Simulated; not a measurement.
We consider zinc-blende AlAs, described by r²SCAN (plane waves, PAW).

Numerical settings: plane-wave cutoff 600 eV, 10×10×10 k mesh, scalar-relativistic PAW data made under PBE.

Computed at the level's own relaxed cell.

Hill averages of the elastic tensor: K = 75.9 GPa, G = 45.0 GPa. Volume 22.881 Å³/atom, mean atomic mass 50.952 u.

Question: Work out the density, the sound velocities of a polycrystal and the elastic Debye temperature at this level.

Answer: ρ = 1.66054 × 50.952/22.881 = 3.698 g/cm³. v_l = √[(K + 4G/3)/ρ] = 6.062 km/s and v_t = √(G/ρ) = 3.488 km/s. The mean follows from 3/v_m³ = 1/v_l³ + 2/v_t³: v_m = 3.873 km/s. Θ_D = (ħ/k_B) v_m (6π²/V)^(1/3) = 76.38 K Å s/km × 3.873 × 1.3730 Å⁻¹ = 406 K, counting all atoms of the cell.
